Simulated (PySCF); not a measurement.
Bonds broken one at a time in the series allyl-X. Gas-phase values, no solvent. One relaxed conformer stands for each flexible species; it need not be the lowest. Strings in code marks are SMILES.

All values below come from PBE-D3(BJ)/def2-TZVP // PBE0-D4/def2-TZVP run with PySCF. 

| species | highest occupied spin orbital (eV) |
|---|---|
| whole molecule (`C=CCC` (C–C–C–C torsion 120°)) | – |
| radical fragment (`[CH2]C`) | -4.54 |
| radical fragment (`[CH2]N`) | -2.98 |
| whole molecule (`C(C=C)S` (C–C–C–S torsion 118°, C–C–S–H torsion -57°)) | – |
| radical fragment (`C#C[CH2]`) | … |
| radical fragment (`B[CH2]`) | -6.74 |
| radical fragment (`[CH2][GeH3]`) | -5.50 |
| radical fragment (`[CH2][SeH]`) | -4.05 |

Question: What belongs in the gaps?

Answer: 
- radical fragment (`C#C[CH2]`), highest occupied spin orbital (eV): -5.10
